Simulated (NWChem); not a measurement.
System: C$_{2}$H$_{4}$O$_{2}$, triplet; SMILES of the neutral closed-shell parent CC(=O)O

Input file for NWChem:

```
start job
memory heap 200 mb stack 900 mb global 1100 mb
geometry units angstroms noautosym nocenter noautoz
  C     -0.841968     1.067594    -0.022443
  C      0.088927    -0.056006     0.303467
  O     -0.306349    -1.338863     0.040741
  O      1.350060     0.127408    -0.101598
  H     -0.474784     2.022083     0.380848
  H     -0.976238     1.180299    -1.117094
  H     -1.820053     0.848203     0.429980
  H     -0.062348    -1.574834    -0.871690
end
basis spherical
  C library 6-31g*
  O library 6-31g*
  H library 6-31g*
end
dft
  odft
  mult 3
  xc m05-2x
  iterations 150
end
cosmo
  do_cosmo_smd true
  solvent dmf
end
task dft energy
```

All runs use the structure optimised with PBE0/def2-SVP, spin-unrestricted. This spin state was assumed; another may lie lower. No stability test was run on the SCF state. Solvent: N,N-dimethylformamide.

Level: M05-2X/6-31G* with SMD (1 M gas to 1 M solution), gas-phase geometry. Reactions with the solvent are ignored.

Q: What results follow from this input? (M05-2X/6-31G* (spherical d), spin-unrestricted, SMD on the gas-phase geometry.) Quantities: solvation free energy (kcal/mol); cavity-dispersion-structure term (kcal/mol); dipole in solution (D).

A: 
```
Property                                     Result
-------------------------------------------  ------
solvation free energy (kcal/mol)               -5.4
cavity-dispersion-structure term (kcal/mol)    -1.5
dipole in solution (D)                         2.32
```
